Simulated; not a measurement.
**What each rung costs, and what it gives**

Saddle point of C$_{2}$H$_{4}$Cl$_{2}$, closed shell (C₂H₄Cl₂ (CC(Cl)Cl) → C₂H₃Cl (C=CCl) + HCl; bonds formed: Cl1–H8; bonds broken: Cl1–C2, C5–H8), PBE0-D4/def2-TZVP structure:

```csv
atom,x (Å),y (Å),z (Å)
Cl1,-1.6542,-0.9363,1.3039
C2,-0.3180,0.4378,-0.5470
Cl3,-0.7760,-0.2106,-2.0120
H4,-0.9547,1.2337,-0.1839
C5,0.8265,0.0120,0.1409
H6,1.2581,0.7469,0.8163
H7,1.5184,-0.6306,-0.3917
H8,0.0999,-0.6528,0.8735
```

Barriers are electronic and count from the start structure reached by relaxing down the imaginary mode.

Program: an electronic-structure code. Basis: as named in each row. Cores are frozen in the correlated methods. B3LYP uses VWN-RPA correlation. Extrapolation: Hartree–Fock as exp(−7.88 √X), correlation as X^−2.97.

Times are rough, for one single point on 4 threads of a shared host (Arm Neoverse V1).

The estimate by CCSD(T) at an estimated basis limit (MP2 extrapolated from triple and quadruple zeta, plus CCSD(T) − MP2 in triple zeta) is 2.629 eV.

```csv
method,basis,time (s),barrier (eV),method less estimate
HF,STO-3G,under 1,5.066,2.437
PBE-D4,STO-3G,under 1,3.252,0.623
SPW92,def2-SVP,under 1,2.193,-0.437
B3LYP-D4,6-31G,under 1,2.208,-0.422
PBE-D4,def2-SVP,under 1,2.165,-0.465
PBE0-D4,def2-SVP,under 1,2.500,-0.129
SPW92,def2-TZVPP,under 1,2.134,-0.496
BLYP-D4,def2-TZVPP,1,2.026,-0.603
PBE-D4,def2-TZVPP,2,2.123,-0.507
B3LYP-D4,def2-TZVPP,2,2.298,-0.332
BHLYP-D4,def2-TZVPP,2,2.618,-0.011
CCSD(T),def2-SVP,2,2.848,0.218
PBE0-D4,def2-TZVPP,2,2.447,-0.183
CAM-B3LYP-D4,def2-TZVPP,2,2.514,-0.115
r2SCAN-D4,def2-TZVPP,3,2.245,-0.384
r2SCAN0-D4,def2-TZVPP,3,2.495,-0.134
wB97M-V,def2-SVP,4,2.674,0.044
PBE-QIDH,def2-TZVPP,4,2.701,0.071
B2PLYP,def2-TZVPP,4,2.459,-0.171
RPA on PBE,def2-TZVPP,4,2.562,-0.067
wB97X-V,def2-TZVPP,5,2.681,0.051
B97M-V,def2-TZVPP,6,2.314,-0.315
wB97M-V,def2-TZVPP,6,2.579,-0.051
MP2,def2-QZVPP,11,2.746,0.116
CCSD(T),def2-TZVPP,48,2.677,0.047
```

All methods are single points on the PBE0-D4 structures.

T1 diagnostic: at most 0.028. The T1 diagnostic is large here, which may signal multireference character or strong orbital relaxation, so CCSD(T) is less sure.
